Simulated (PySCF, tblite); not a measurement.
# C₂H₂: changes of charge, part 2 of 2

tblite 0.8.0 and PySCF 2.14.0. Atoms count from 0.

## (15) Single point (C2H2): BHandHLYP/def2-TZVPD

Geometry: PBE0-D3(BJ)/def2-SVP, that of another charge or spin state.

What the job is given:

```
{"job": {"kind": "sp", "xc": "BHandHLYP", "basis": "def2-TZVPD", "grid": 2}, "charge": 0, "multiplicity": 1}
C     -0.544448     0.132752    -0.319225
C      0.636076    -0.013862     0.078627
H     -1.573503     0.260550    -0.665263
H      1.664533    -0.142269     0.426337
```

Log:

```text
coarse grid: 3416 points
cycle   1  E = -77.2858442102  dE =  1.816e-02  |g| = 2.177e-01  |ddm| = 1.768e+00
cycle   2  E = -77.2965536594  dE = -1.071e-02  |g| = 1.181e-01  |ddm| = 2.946e-01
cycle   3  E = -77.3002173779  dE = -3.664e-03  |g| = 2.071e-02  |ddm| = 1.098e-01
cycle   4  E = -77.3003392816  dE = -1.219e-04  |g| = 2.207e-03  |ddm| = 9.773e-02
cycle   5  E = -77.3003407416  dE = -1.460e-06  |g| = 1.322e-04  |ddm| = 4.242e-03
final grid: 33160 points
cycle   6  E = -77.2998171702  dE = -4.421e-06  |g| = 1.141e-03  |ddm| = 1.033e-01
cycle   7  E = -77.2998173588  dE = -1.885e-07  |g| = 7.585e-04  |ddm| = 6.722e-03
cycle   8  E = -77.2998175064  dE = -1.477e-07  |g| = 9.293e-05  |ddm| = 1.085e-03
cycle   9  E = -77.2998175061  dE =  2.947e-10  |g| = 1.017e-04  |ddm| = 1.860e-04
cycle  10  E = -77.2998175088  dE = -2.610e-09  |g| = 6.435e-06  |ddm| = 7.240e-05
converged SCF energy = -77.2998175088
```

It took 0.79 s on 1 thread of Intel Xeon Platinum 8488C, shared host.

## (16) Single point (C₂H₂+ (doublet), [CH]=[CH+]): BHandHLYP/def2-TZVPD

Geometry: PBE0-D3(BJ)/def2-SVP.

What the job is given:

```
{"job": {"kind": "sp", "xc": "BHandHLYP", "basis": "def2-TZVPD", "grid": 2}, "charge": 1, "multiplicity": 2}
C     -0.544448     0.132752    -0.319225
C      0.636076    -0.013862     0.078627
H     -1.573503     0.260550    -0.665263
H      1.664533    -0.142269     0.426337
```

Log:

```text
final grid: 33160 points
cycle   1  E = -76.8945687913  dE = -3.888e-02  |g| = 1.446e-01  |ddm| = 3.521e-01
cycle   2  E = -76.9023814952  dE = -7.813e-03  |g| = 6.987e-02  |ddm| = 3.163e-01
cycle   3  E = -76.9048668337  dE = -2.485e-03  |g| = 2.495e-03  |ddm| = 9.401e-02
cycle   4  E = -76.9048735551  dE = -6.721e-06  |g| = 7.045e-04  |ddm| = 5.717e-03
cycle   5  E = -76.9048742949  dE = -7.398e-07  |g| = 1.901e-04  |ddm| = 1.960e-03
cycle   6  E = -76.9048743491  dE = -5.416e-08  |g| = 2.697e-05  |ddm| = 6.184e-04
cycle   7  E = -76.9048743498  dE = -7.870e-10  |g| = 1.034e-05  |ddm| = 8.461e-05
converged SCF energy = -76.9048743498
```

Wall time 1.3 s (1 thread of Intel Xeon Platinum 8488C, shared host).

## (17) Single point (C₂H₂): BHandHLYP/def2-TZVPD in water

Geometry: PBE0-D3(BJ)/def2-SVP.

What the job is given:

```
{"job": {"kind": "sp", "xc": "BHandHLYP", "basis": "def2-TZVPD", "grid": 2, "solvent": "water"}, "charge": 0, "multiplicity": 1}
C     -0.562486     0.078386    -0.204388
C      0.572731    -0.073593     0.181555
H     -1.572156     0.214002    -0.547709
H      1.582407    -0.209248     0.524839
```

Log:

```text
final grid: 33160 points
cycle   1  E = -77.3147267042  dE = -5.346e-04  |g| = 1.028e-02  |ddm| = 2.276e-01
cycle   2  E = -77.3147594741  dE = -3.277e-05  |g| = 6.547e-03  |ddm| = 4.945e-02
cycle   3  E = -77.3147704488  dE = -1.097e-05  |g| = 7.931e-04  |ddm| = 1.598e-02
cycle   4  E = -77.3147708918  dE = -4.430e-07  |g| = 5.884e-05  |ddm| = 5.437e-03
cycle   5  E = -77.3147708933  dE = -1.501e-09  |g| = 9.783e-06  |ddm| = 6.299e-04
converged SCF energy = -77.3147708933
```

Run time: 0.73 s. Hardware: 1 thread of Intel Xeon Platinum 8488C, shared host.

## (18) Single point (C₂H₂+ (doublet), [CH]=[CH+]): BHandHLYP/def2-TZVPD in water

Geometry: PBE0-D3(BJ)/def2-SVP.

What the job is given:

```
{"job": {"kind": "sp", "xc": "BHandHLYP", "basis": "def2-TZVPD", "grid": 2, "solvent": "water"}, "charge": 1, "multiplicity": 2}
C     -0.544448     0.132752    -0.319225
C      0.636076    -0.013862     0.078627
H     -1.573503     0.260550    -0.665263
H      1.664533    -0.142269     0.426337
```

Log:

```text
final grid: 33160 points
cycle   1  E = -77.0184919981  dE = -1.402e-04  |g| = 2.096e-03  |ddm| = 6.500e-02
cycle   2  E = -77.0184968678  dE = -4.870e-06  |g| = 6.693e-04  |ddm| = 1.051e-02
cycle   3  E = -77.0184971826  dE = -3.147e-07  |g| = 2.215e-04  |ddm| = 1.780e-03
cycle   4  E = -77.0184972198  dE = -3.721e-08  |g| = 1.978e-05  |ddm| = 5.700e-04
cycle   5  E = -77.0184972205  dE = -7.111e-10  |g| = 1.589e-05  |ddm| = 6.462e-05
converged SCF energy = -77.0184972205
```

Wall time 1.1 s (1 thread of Intel Xeon Platinum 8488C, shared host).

## (19) Changes of charge: BHandHLYP/def2-TZVPD

This step combines the energies above: geometries from PBE0-D3(BJ)/def2-SVP, zero-point and thermal terms from PBE0-D3(BJ)/def2-SVP.

What the job is given:

```
{"job": {"kind": "rx", "dirs": [1], "geom": {"xc": "PBE0", "basis": "def2-SVP", "d3": "d3bj", "grid": 1}, "hess": 1, "level": {"xc": "BHandHLYP", "basis": "def2-TZVPD", "solvents": ["water"]}}, "charge": 0, "multiplicity": 1}
C     -0.562486     0.078386    -0.204388
C      0.572731    -0.073593     0.181555
H     -1.572156     0.214002    -0.547709
H      1.582407    -0.209248     0.524839
```

Output (the driver's rows laid out field by field):

```text
ionisation and electron attachment, BHandHLYP/def2-TZVPD // PBE0-D3(BJ)/def2-SVP

row 1
  change                  oxidation
  charge                  1
  multiplicity            2
  vertical_ev             10.9812
  vertical_s2             0.752
  formula                 C2H2
  smiles                  [CH]=[CH+]
  kept                    yes
  pieces                  1
  point_group             Dinfh
  adiabatic_electronic_ev 10.9956
  adiabatic_ev            10.9639
  free_energy_ev          10.9266
  s2                      0.752
  bonds_moved             0 1 1.209 1.254; 1 3 1.075 1.093; 0 2 1.075 1.093
  spin_on                 0 C 0.519; 1 C 0.519
  charge_moved            1 C 0.393; 0 C 0.393; 3 H 0.107; 2 H 0.107
  vertical_back_ev        10.747
  relaxation_parent_ev    0.2486
  relaxation_ion_ev       -0.0144
  reorganisation_ev       0.2342
  solution                solvent water, absolute_potential_v 7.993, solvation_parent_kj -15.27, solvation_ion_kj -298.32
```

Wall time 6.1 s (1 thread of Intel Xeon Platinum 8488C, shared host).

Energy taken up on oxidation, or given off on reduction (eV; adiabatic with zero-point energy):

```csv
change,product,vertical,adiabatic,free energy,reorganisation,⟨S²⟩
oxidation (multiplicity 2),[CH]=[CH+],10.98,10.96,10.93,0.23,0.75
```

On oxidation to multiplicity 2 charge changes most on C1 (+0.39 e), C0 (+0.39 e), H3 (+0.11 e); the spin sits on C0 (0.52), C1 (0.52); the bond C0–C1 goes from 1.209 to 1.254 Å; the absolute potential is 7.99 V in water.

## (20) Results

What follows sums up all 2 parts.

```
                                     quantity                                  value
    strongest single infrared mode (GFN2-xTB)                    848 cm⁻¹, 37 km/mol
                 zero-point energy (GFN2-xTB)                          16.6 kcal/mol
                                  point group                                  Dinfh
         rotational constants (main isotopes)                       34.98, 34.98 GHz
        surface potential, least and greatest                     -0.78 V and 1.84 V
ionisation energy (wB97X-D3(BJ)/ma-def2-TZVP)  vertical 11.31 eV, adiabatic 11.23 eV
     ionisation energy (BHandHLYP/def2-TZVPD)  vertical 10.98 eV, adiabatic 10.96 eV
```

All 7 modes are real, so the xTB geometry is a minimum. GFN2-xTB is a fitted tight-binding method: band positions and strengths are rough. Its intensities can rank the bands wrongly. The optimisation took 2 steps and gained 0.039 eV; among the close pairs (by a distance rule), C1–H3 changed most, from 1.050 to 1.075 Å (PBE0/def2-SVP). At wB97X-D3(BJ)/ma-def2-TZVP, relaxation with the zero-point term after oxidation moves the energy taken up from 11.31 eV (vertical) to 11.23 eV (adiabatic, with zero-point energy).
